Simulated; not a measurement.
Rock-salt SrS

Computed with r²SCAN (plane waves, PAW).

Settings: plane-wave cutoff 560 eV, 10×10×10 k mesh, Fermi–Dirac smearing 0.01 eV, scalar-relativistic PAW data made under PBE.

Cell (relaxed at this level):

```xyz
2
Lattice="0.0000 3.0215 3.0215 3.0215 0.0000 3.0215 3.0215 3.0215 0.0000" Properties=species:S:1:pos:R:3 pbc="T T T"
Sr     0.0000     0.0000     0.0000
S      3.0215     3.0215     3.0215
```

- bulk modulus: 52.3 GPa
- band gap: 2.92 eV
- smallest direct gap on the k points sampled: 3.40 eV
- direct gap at Γ: 4.32 eV
- pressure derivative B′ of the bulk modulus: 4.3

Spin–orbit coupling is not included.

The computed numbers hold no vibrational or temperature effects.

The result took very roughly 50 core-seconds.
